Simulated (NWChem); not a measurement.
**ULRC-wPBE/CRENBL (density fitting with weigend coulomb fitting, core potential) run of C2H3F2 (SMILES [CH2]C(F)F)**

Aim: the energy change on altering one bond length of C2H3F2 at ULRC-wPBE/CRENBL (density fitting with weigend coulomb fitting, core potential), from 2 runs. 

The results are computed with NWChem 7.3.0.

1 further run of the same task is left out (set aside as unsound or not needed).

### Step 1. The system as given

C2H3F2: 7 atoms, total charge 0, spin state doublet. As SMILES, `[CH2]C(F)F`. Geometry: relaxed at PBE0-D4/def2-TZVP. This is one conformer, not always the lowest.

Bond lengths: C1–C2 1.473 Å, C2–F3 1.362 Å, C2–F4 1.361 Å, C1–H5 1.081 Å, C1–H6 1.081 Å, C2–H7 1.100 Å. Angles: C1–C2–F3 110.7°, C1–C2–F4 110.7°, F3–C2–F4 107.7°, C1–C2–H7 113.7°, F3–C2–H7 106.8°, F4–C2–H7 106.9°, C2–C1–H5 119.5°, C2–C1–H6 119.4°, H5–C1–H6 120.7°.

### Step 2. The energy at ULRC-wPBE/CRENBL (density fitting with weigend coulomb fitting, core potential)

c2h3f2.nw

```
echo
START c2h3f2
memory 2200 mb

GEOMETRY units angstrom noautosym nocenter
 zmatrix
   C
   C 1 r2
   F 2 r3 1 a3
   F 2 r4 3 a4 1 d4
   H 1 r5 2 a5 4 d5
   H 1 r6 5 a6 2 d6
   H 2 r7 4 a7 3 d7
 variables
   r2 1.473422
   r3 1.361755
   a3 110.69043
   r4 1.361048
   a4 107.7248
   d4 -121.1503
   r5 1.080507
   a5 119.46447
   d5 -32.2473
   r6 1.080504
   a6 120.73329
   d6 172.51248
   r7 1.099872
   a7 106.89025
   d7 114.49463
 end
END

BASIS spherical bse
 C library CRENBL
 F library CRENBL
 H library CRENBL
END

ECP bse
 C library CRENBL
 F library CRENBL
END

BASIS "cd basis" spherical
 C library "weigend coulomb fitting"
 F library "weigend coulomb fitting"
 H library "weigend coulomb fitting"
END

DFT
 xc xwpbe 1.00 cpbe96 1.0 hfexch 1.00
 cam 0.3 cam_alpha 0.00 cam_beta 1.00
 mult 2
 grid fine
 direct
 maxiter 150
 print low
END

TASK dft energy
```

On the command line:

```
$ nwchem c2h3f2.nw > c2h3f2.out
```

Output:

```text
[...]
 d= 0,ls=0.0,diis     1    -61.3845348353 -1.32D+02  7.15D-03  2.22D-01     2.0
[...]
 d= 0,ls=0.0,diis     8    -61.5111626214 -7.47D-07  3.69D-06  1.85D-07    14.6
[...]
         Total DFT energy =      -61.511162621392
      One electron energy =     -239.834813422986
           Coulomb energy =      122.017226744658
    Exchange-Corr. energy =      -13.946595335901
 Nuclear repulsion energy =       70.253019392837
[...]
      <S2> =      0.7539 (Exact =     0.7500)
[...]
```

Run time: 15 s. Hardware: 1 thread of Intel Xeon 6975P-C (Granite Rapids), shared host; peak memory 0.12 GiB.

### Step 3. The distorted shape, same level

c2h3f2.nw

```
start c2h3f2
title "C2H3F2"
memory total 2200 mb
geometry noautosym nocenter noautoz
 C     -0.720725     0.709050     0.077750
 C      0.096075    -0.517150     0.093350
 F      0.247175    -0.978450     1.365650
 F     -0.498525    -1.500450    -0.636050
 H     -1.310125     0.943950    -0.796850
 H     -0.628725     1.417650     0.888250
 H      1.359700    -0.346900    -0.420900
end
basis spherical bse
 C library CRENBL
 F library CRENBL
 H library CRENBL
end
ecp bse
 C library CRENBL
 F library CRENBL
end
basis "cd basis" spherical
 C library "weigend coulomb fitting"
 F library "weigend coulomb fitting"
 H library "weigend coulomb fitting"
end
dft
 xc xwpbe 1.00 cpbe96 1.0 hfexch 1.00
 cam 0.3 cam_alpha 0.00 cam_beta 1.00
 mult 2
 grid fine
 direct
 iterations 150
end
task dft
```

On the command line:

```
$ nwchem c2h3f2.nw > c2h3f2.out
```

Output:

```text
[...]
          Wavefunction type:  spin polarized.
          No. of atoms     :     7
          No. of electrons :    25
[...]
          Charge           :     0
          Spin multiplicity:     2
[...]
          AO basis - number of functions:    76
[...]
              XC Information
              --------------
                     Hartree-Fock (Exact) Exchange  1.000
                     LC-wPBE(h)Exchange Functional  1.000
            Perdew 1991 LDA Correlation Functional  1.000 local
           PerdewBurkeErnz. Correlation Functional  1.000 non-local
[...]
 d= 0,ls=0.0,diis     1    -61.3476648283 -1.31D+02  7.42D-03  2.35D-01     2.0
[...]
 d= 0,ls=0.0,diis     9    -61.4858043067 -3.14D-07  5.04D-06  7.34D-08    16.2
[...]
         Total DFT energy =      -61.485804306674
      One electron energy =     -238.145577542058
           Coulomb energy =      121.131892622082
    Exchange-Corr. energy =      -13.860282870899
 Nuclear repulsion energy =       69.388163484200
[...]
      <S2> =      0.7553 (Exact =     0.7500)
[...]
```

It took 17 s on 1 thread of Intel Xeon 6975P-C (Granite Rapids), shared host; peak memory 0.12 GiB.

### Step 4. Results

Level: ULRC-wPBE/CRENBL (density fitting with weigend coulomb fitting, core potential).

| quantity | value |
| --- | --- |
| first shape: total energy | -61.51116 Eh |
| first shape: ⟨S²⟩ | 0.754 |
| distorted shape: total energy | -61.48580 Eh |
| distorted shape: dipole moment | 2.47 D |
| distorted shape: HOMO energy (highest over α and β) | -9.78 eV |
| distorted shape: LUMO energy (lowest over α and β) | -0.34 eV |
| distorted shape: ⟨S²⟩ | 0.755 |
| energy change with the C2–H7 bond stretched from 1.100 to 1.375 Å | 0.690 eV |

With the C2–H7 bond stretched from 1.100 to 1.375 Å the energy rises by 0.69 eV (15.9 kcal/mol). The first shape isn't relaxed at this level, so the change isn't measured from a minimum.
